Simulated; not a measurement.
**Relaxing CuCl3**

Computed with DFT PBE, scalar-relativistic, plane waves, PAW. Cutoff 420 eV, Γ-centred k mesh, Gaussian smearing, no spin polarisation in the final step.

The start puts CuCl3 on the TiAl3 (D0_22) structure type (I4/mmm, No. 139), with Cu in place of Ti, Cl in place of Al, at a guessed volume.

```
Cu Cl
1.0
    -2.40297    2.40297    5.36768
     2.40297   -2.40297    5.36768
     2.40297    2.40297   -5.36768
Cu Cl
1 3
Direct
  0.00000 0.00000 0.00000
  0.50000 0.50000 0.00000
  0.25000 0.75000 0.50000
  0.75000 0.25000 0.50000
```

Steps on the 6×6×6 mesh (4 atoms). 12 of 16 steps are shown, and the free energy counts from the last. Trial steps that were taken back and renewals of the plane-wave basis can be among the rows.

```csv
step,ΔF (meV/atom),V (Å³/atom),P (GPa)
1,696.3,30.99,-4.90
2,576.5,27.52,-4.94
4,338.4,21.99,-3.82
5,206.0,20.01,-1.17
6,111.7,19.10,1.79
8,42.6,20.16,1.33
9,26.9,20.91,0.75
11,13.5,21.67,0.58
12,8.5,22.20,0.41
13,3.6,22.99,0.26
15,1.1,24.24,0.00
16,0.0,24.24,0.08
```

A final relaxation ran on a 18×18×18 mesh. The relaxed crystal, I4/mmm (No. 139):

Space group I4/mmm (No. 139). a = 3.599 Å, b = 3.599 Å, c = 15.469 Å, α = 90.00°, β = 90.00°, γ = 90.00°
| atom | site | symmetry | x | y | z |
| --- | --- | --- | --- | --- | --- |
| Cu | 2a | 4/mmm | 0.0000 | 0.0000 | 0.0000 |
| Cl | 2b | 4/mmm | 0.5000 | 0.5000 | 0.0000 |
| Cl | 4d | -4m2 | 0.5000 | 0.0000 | 0.2500 |

```yaml
Volume_per_atom: 25.1 Å³
Density: 2.8 g/cm³
Energy_over_the_elements: 0.07 eV/atom
Gap_on_the_18×18×18_mesh: 0 eV (a metal)
```

The zero of energy is the elements' standard structures at the same level (Cl₂ as a molecule); no fitted shifts are applied.

The final run used a 18×18×18 mesh on its 4-atom cell and 0.10 eV smearing. For metals, differences of a few meV/atom aren't resolved. Weakly bound directions are ill-defined at this level, which has no dispersion term.

A structure relaxed within its symmetry needn't be a true minimum.

Cost: 3 runs of about 12 core-minutes in all, on Arm Neoverse V1 (shared hosts).